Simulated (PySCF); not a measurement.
hydroxide (HO), SMILES [OH-], charge -1. Heavy atoms are numbered as in [OH-:1]. Hydrogens are named by the atom that carries them.

Geometry: PBE0-D3(BJ)/def2-TZVPD.

Calculation: M06-2X/def2-TZVPD in PySCF.

Atomic charges (e), one atom of each kind:

```
atom     meta-Löwdin    IAO
-------  -----------  -----
O1 (OH)        -1.21  -1.27
H on O1         0.21   0.27
```
